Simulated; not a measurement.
A nudged elastic band was laid between two geometries of CH$_{5}$B (7 atoms, charge 0, multiplicity 1).

These are results of an electronic-structure code, RKS PBE-D4/def2-SVP, not measurements.

```
movable images  : 7
climbing image  : yes
spring          : 5.0 eV/Å²
optimiser       : quadratic models (default)
start path      : through a guess of the saddle point
force threshold : 0.05 eV/Å
iteration limit : 60
end points      : relaxed
```

Image 0:

```xyz
7
Properties=species:S:1:pos:R:3
B 0.156 0.023 0.087
H 0.184 0.273 1.281
H 1.189 -0.349 -0.444
C -1.179 0.076 -0.710
H -1.564 -0.970 -0.570
H -1.965 0.738 -0.298
H -1.083 0.209 -1.806
```

Image 8:

```xyz
7
Properties=species:S:1:pos:R:3
B -0.740 -0.972 0.265
H 1.413 0.224 0.638
H 1.878 0.825 0.476
C -1.551 -0.167 -0.769
H -2.522 -0.679 -0.961
H -1.754 0.858 -0.383
H -0.986 -0.088 -1.725
```

(1) Which bonds break or form, and what moves?

(2) What energy profile does the band end with?

(3) What is the geometry of the highest image?

## Answers

(1) Bonds broken: B1–H2, B1–H3. Bonds formed: H2–H3. CH5B becomes CH3B + H2.

(2) The forces met the threshold. The highest image is number 6 of 0 to 8, 354.0 kJ/mol above the first end and 7.2 kJ/mol above the last; the last end lies 346.9 kJ/mol above the first. Beside the main top the profile has a ripple of under 15 meV (maxima at images 1, 6), which may be a very shallow well or noise. Neighbouring images differ by up to 2.2 eV, so the band resolves the path poorly. A vibrational analysis at the climbing image gives one clearly imaginary mode, 425i cm⁻¹: a first-order saddle point. The orbitals stay closed-shell, which can raise the energy where a bond breaks towards radicals; this wasn't checked here.

```tsv
image	path coordinate (Å)	energy (kJ/mol)	B1–H2 (Å)	B1–H3 (Å)	H2–H3 (Å)
0	0.00	0.0	1.22	1.22	2.09
1	0.56	1.0	1.22	1.22	2.09
2	1.13	0.1	1.22	1.22	2.09
3	1.69	1.0	1.22	1.22	2.08
4	2.26	48.2	1.20	1.22	1.82
5	2.82	258.5	1.19	1.45	1.30
6	3.39	354.0	1.46	1.93	0.89
7	4.08	348.4	2.01	2.64	0.79
8	4.77	346.9	2.49	3.18	0.78
```

(3) 
```xyz
7
Properties=species:S:1:pos:R:3
B -0.350 -0.703 0.404
H 0.928 -0.050 0.645
H 1.002 0.640 0.088
C -1.274 -0.092 -0.698
H -2.190 -0.712 -0.784
H -1.584 0.941 -0.417
H -0.795 -0.025 -1.699
```

Time of the run: 39 s on 1 thread of Intel(R) Xeon(R) 6975P-C (Granite Rapids) (shared host), peak memory 0.11 GiB.
